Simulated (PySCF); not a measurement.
**C3H3N (acrylonitrile) at 5 levels**

We compute a comparison of 5 runs (HF/STO-3G, HF/3-21G, HF/6-311G**, M06-2X/3-21G, CCSD(T)/pcseg-1) of C3H3N (acrylonitrile). Input form: a Python script.

The results are computed with PySCF 2.14.0.

### 1 Starting point

C3H3N has 7 atoms, charge 0, and is taken as a singlet. SMILES: `C=CC#N`. The shape is that of a PBE0-D4/def2-TZVP optimisation.

Bond lengths: C1–C2 1.329 Å, C2–C3 1.423 Å, C3–N4 1.152 Å, C1–H5 1.083 Å, C1–H6 1.083 Å, C2–H7 1.085 Å. Angles: C1–C2–C3 122.7°, C2–C3–N4 178.9°, C1–C2–H7 121.5°, C3–C2–H7 115.8°, C2–C1–H5 121.6°, C2–C1–H6 120.6°, H5–C1–H6 117.9°.

### 2 Energy and gradient at HF/STO-3G (run 1)

calc.py

```python
import pyscf.grad
from pyscf import gto

molecule = gto.Mole()
molecule.atom = '''
C     -1.022039     1.567622    -0.662462
C      0.702184     0.198837     0.546906
C      0.781062    -2.486653     0.413529
N      0.878949    -4.659592     0.331420
H     -2.465393     0.692944    -1.820373
H     -1.021397     3.608262    -0.514969
H      2.146634     1.078561     1.705950
'''
molecule.verbose = 3
molecule.basis = 'sto-3g'
molecule.spin = 0
molecule.max_memory = 1860
molecule.unit = 'bohr'
molecule.build()

mf = molecule.RHF()
mf.conv_tol = 1e-10
mf.kernel()
if not mf.converged:
    mf = mf.newton().run(mf.mo_coeff, mf.mo_occ)

energy = mf.e_tot
print('E(%s) = %.9f' % ('HF', energy))
grad = mf.Gradients().kernel()
dip = mf.dip_moment()
pop, q = mf.mulliken_pop()
```

Launch:

```sh
$ OMP_NUM_THREADS=1 python calc.py
```

What it wrote:

```text
converged SCF energy = -167.625742135488
E(HF) = -167.625742135
--------------- RHF gradients ---------------
         x                y                z
0 C    -0.0168514518     0.0114839453    -0.0119551572
1 C     0.0158512825    -0.0413224158     0.0090437945
2 C    -0.0023723771     0.0170797404    -0.0005632158
3 N     0.0001564117     0.0156160712     0.0012407612
4 H     0.0008650145    -0.0017330647     0.0005281885
5 H     0.0018407874    -0.0004813984     0.0013659808
6 H     0.0005103328    -0.0006428780     0.0003396482
----------------------------------------------
Dipole moment(X, Y, Z, Debye): -0.41998,  3.17199, -0.09030
 ** Mulliken pop  **
pop of  0 C 1s            1.99302
pop of  0 C 2s            1.16501
pop of  0 C 2px           0.96878
pop of  0 C 2py           1.00721
pop of  0 C 2pz           0.95425
pop of  1 C 1s            1.99258
pop of  1 C 2s            1.11083
pop of  1 C 2px           1.02278
pop of  1 C 2py           0.90132
pop of  1 C 2pz           1.03426
pop of  2 C 1s            1.99479
pop of  2 C 2s            1.04487
pop of  2 C 2px           0.96830
pop of  2 C 2py           0.94891
pop of  2 C 2pz           0.97106
pop of  3 N 1s            1.99749
pop of  3 N 2s            1.76617
pop of  3 N 2px           1.04472
pop of  3 N 2py           1.33512
pop of  3 N 2pz           1.04586
pop of  4 H 1s            0.91217
pop of  5 H 1s            0.91436
pop of  6 H 1s            0.90613
 ** Mulliken atomic charges  **
charge of    0C =     -0.08828
charge of    1C =     -0.06178
charge of    2C =      0.07207
charge of    3N =     -0.18935
charge of    4H =      0.08783
charge of    5H =      0.08564
charge of    6H =      0.09387
```

Wall time 2.7 s (1 thread of Intel Xeon at 2.50GHz (Skylake/Cascade Lake), shared host); peak memory 0.12 GiB.

### 3 Energy and forces at HF/3-21G (run 2)

run.py

```python
# C=CC#N
import pyscf.grad
from pyscf import gto, scf

system = gto.Mole()
system.atom = '''
C     -1.022039     1.567622    -0.662462
C      0.702184     0.198837     0.546906
C      0.781062    -2.486653     0.413529
N      0.878949    -4.659592     0.331420
H     -2.465393     0.692944    -1.820373
H     -1.021397     3.608262    -0.514969
H      2.146634     1.078561     1.705950
'''
system.basis = '3-21g'
system.unit = 'bohr'
system.verbose = 4
system.charge = 0
system.max_memory = 1860
system.build()

calc0 = scf.RHF(system)
calc0.conv_tol = 1e-10
calc0.kernel()
if not calc0.converged:
    calc0 = calc0.newton().run(calc0.mo_coeff, calc0.mo_occ)

e_final = calc0.e_tot
print('E = %.10f Eh' % e_final)
grad = calc0.Gradients().kernel()
calc0.analyze()
```

Launch:

```sh
$ OMP_NUM_THREADS=1 python run.py
```

What it wrote:

```text
PySCF version 2.14.0

[... 83 lines left out ...]
One-electron Energy =                 -406.058657498812977
[... 6 lines left out ...]
MO #2   energy= -11.2348401185571  occ= 2
[... 4 lines left out ...]
MO #7   energy= -0.880518838916758 occ= 2
[... 4 lines left out ...]
MO #12  energy= -0.523828470408758 occ= 2
[... 4 lines left out ...]
MO #17  energy= 0.287321370589568  occ= 0
[... 4 lines left out ...]
MO #22  energy= 0.5407924966096    occ= 0
[... 4 lines left out ...]
MO #27  energy= 1.01955011128577   occ= 0
[... 4 lines left out ...]
MO #32  energy= 1.24777623728962   occ= 0
[... 4 lines left out ...]
MO #37  energy= 1.56322015539843   occ= 0
[... 4 lines left out ...]
MO #42  energy= 3.2405294141666    occ= 0
[... 13 lines left out ...]
pop of  1 C 3s            0.00255
pop of  1 C 2px           1.08886
pop of  1 C 2py           0.99511
pop of  1 C 2pz           1.07237
pop of  1 C 3px           0.00443
pop of  1 C 3py           0.00838
pop of  1 C 3pz           0.00402
pop of  2 C 1s            1.99976
pop of  2 C 2s            0.92363
pop of  2 C 3s            0.01155
pop of  2 C 2px           0.96022
pop of  2 C 2py           1.04415
pop of  2 C 2pz           0.96192
pop of  2 C 3px           0.00261
pop of  2 C 3py           0.02548
pop of  2 C 3pz           0.00174
pop of  3 N 1s            1.99965
pop of  3 N 2s            1.56544
pop of  3 N 3s            0.01077
pop of  3 N 2px           1.05704
pop of  3 N 2py           1.48502
pop of  3 N 2pz           1.06133
pop of  3 N 3px           0.00050
pop of  3 N 3py           0.00204
pop of  3 N 3pz           0.00066
pop of  4 H 1s            0.86659
pop of  4 H 2s            0.01213
pop of  5 H 1s            0.86925
pop of  5 H 2s            0.01198
pop of  6 H 1s            0.85631
pop of  6 H 2s            0.01270
 ** Mulliken atomic charges  **
charge of    0C =     -0.13885
charge of    1C =     -0.11869
charge of    2C =      0.06894
charge of    3N =     -0.18244
charge of    4H =      0.12128
charge of    5H =      0.11877
charge of    6H =      0.13099
Dipole moment(X, Y, Z, Debye): -0.54410,  4.02002, -0.12341
```

Wall time 2.9 s (1 thread of Intel Xeon at 2.50GHz (Skylake/Cascade Lake), shared host); peak memory 0.12 GiB.

Runs 3 to 4 aren't shown in full; the table further down has their settings and results.

### 4 A single-point energy at CCSD(T)/pcseg-1 (run 5)

geometry.xyz

```xyz
7

C     -0.540840     0.829550    -0.350560
C      0.371580     0.105220     0.289410
C      0.413320    -1.315880     0.218830
N      0.465120    -2.465750     0.175380
H     -1.304630     0.366690    -0.963300
H     -0.540500     1.909410    -0.272510
H      1.135950     0.570750     0.902750
```

job.py

```python
from pyscf import gto, scf, cc

mol = gto.M(
    atom='geometry.xyz',
    max_memory=1860,
    basis='pcseg-1',
    verbose=4,
    spin=0,
)

myscf = scf.RHF(mol)
myscf.conv_tol = 1e-10
myscf.kernel()
if not myscf.converged:
    myscf = myscf.newton().run(myscf.mo_coeff, myscf.mo_occ)

mycc = cc.CCSD(myscf, frozen=4)
mycc.kernel()
e_t = mycc.ccsd_t()
etot = mycc.e_tot + e_t
print('E = %.10f Eh' % etot)
myscf.analyze()
```

Launch:

```sh
$ OMP_NUM_THREADS=1 python job.py
```

What it wrote:

```text
PySCF version 2.14.0

[... 94 lines left out ...]
CCSD converged
[... 12 lines left out ...]
MO #1   energy= -15.5699660055555  occ= 2
[... 6 lines left out ...]
MO #8   energy= -0.734581728663122 occ= 2
[... 6 lines left out ...]
MO #15  energy= 0.0790459787788644 occ= 0
[... 6 lines left out ...]
MO #22  energy= 0.39011070069568   occ= 0
[... 6 lines left out ...]
MO #29  energy= 0.731311376289389  occ= 0
[... 6 lines left out ...]
MO #36  energy= 1.03586596471023   occ= 0
[... 6 lines left out ...]
MO #43  energy= 1.5711289594721    occ= 0
[... 6 lines left out ...]
MO #50  energy= 2.05647308380201   occ= 0
[... 6 lines left out ...]
MO #57  energy= 2.43105301906978   occ= 0
[... 6 lines left out ...]
MO #64  energy= 3.06925809563806   occ= 0
[... 6 lines left out ...]
MO #71  energy= 3.9438030169645    occ= 0
[... 42 lines left out ...]
pop of  2 C 3dxz          0.00003
pop of  2 C 3dx2-y2       0.00297
pop of  3 N 1s            1.99998
pop of  3 N 2s            1.55731
pop of  3 N 3s            0.01597
pop of  3 N 2px           1.08224
pop of  3 N 2py           1.48161
pop of  3 N 2pz           1.08734
pop of  3 N 3px           0.00150
pop of  3 N 3py           0.00245
pop of  3 N 3pz           0.00177
pop of  3 N 3dxy          0.00415
pop of  3 N 3dyz          0.00412
pop of  3 N 3dz^2         0.00199
pop of  3 N 3dxz          0.00001
pop of  3 N 3dx2-y2       0.00592
pop of  4 H 1s            0.86689
pop of  4 H 2s            0.01433
pop of  4 H 2px           0.00109
pop of  4 H 2py           0.00039
pop of  4 H 2pz           0.00074
pop of  5 H 1s            0.86816
pop of  5 H 2s            0.01409
pop of  5 H 2px           0.00007
pop of  5 H 2py           0.00202
pop of  5 H 2pz           0.00010
pop of  6 H 1s            0.85737
pop of  6 H 2s            0.01501
pop of  6 H 2px           0.00099
pop of  6 H 2py           0.00055
pop of  6 H 2pz           0.00072
 ** Mulliken atomic charges  **
charge of    0C =     -0.11918
charge of    1C =     -0.12068
charge of    2C =      0.12873
charge of    3N =     -0.24634
charge of    4H =      0.11656
charge of    5H =      0.11555
charge of    6H =      0.12536
Dipole moment(X, Y, Z, Debye): -0.63017,  4.36108, -0.16416
```

Run time: 20 s. Hardware: 1 thread of Intel Xeon at 2.50GHz (Skylake/Cascade Lake), shared host; peak memory 0.26 GiB.

### 5 The series

```csv
run,level,integration grid,task,energy (Eh),dipole moment (D) of the reference,HOMO energy (eV),LUMO energy (eV),wall time
1,HF/STO-3G,–,gradient,-167.625742,3.20,-9.16,6.09,2.7 s
2,HF/3-21G,–,gradient,-168.819590,4.06,-10.72,2.75,2.9 s
3,HF/6-311G**,–,gradient,-169.807363,4.30,-10.82,2.38,14 s
4,M06-2X/3-21G,5,gradient,-169.810407,3.72,-9.46,-0.16,27 s
5,CCSD(T)/pcseg-1,–,energy,-170.311894,4.41,-10.93,2.15,20 s
```

### 6 Summary of results

```
                                          quantity          value
                               run 5: total energy  -170.31189 Eh
       run 5: dipole moment (Hartree–Fock density)         4.41 D
        run 5: HOMO energy (Hartree–Fock orbitals)      -10.93 eV
        run 5: LUMO energy (Hartree–Fock orbitals)        2.15 eV
      run 5: HOMO–LUMO gap (Hartree–Fock orbitals)       13.08 eV
run 5: correlation energy (4 core orbitals frozen)     -589.7 mEh
                             run 5: (T) correction     -23.29 mEh
                              run 5: T1 diagnostic          0.014
```

**Reading.** Over runs 1, 2, 3, 4 the dipole moment (its size) runs from 3.20 D (HF/STO-3G) to 4.30 D (HF/6-311G**). Over runs 1, 2, 3, 4 the HOMO–LUMO gap runs from 9.30 eV (M06-2X/3-21G) to 15.26 eV (HF/STO-3G). The two ends differ in method and basis. In run 1 the basis is minimal, so the values are rough. All runs together took 66 s, the longest 27 s.
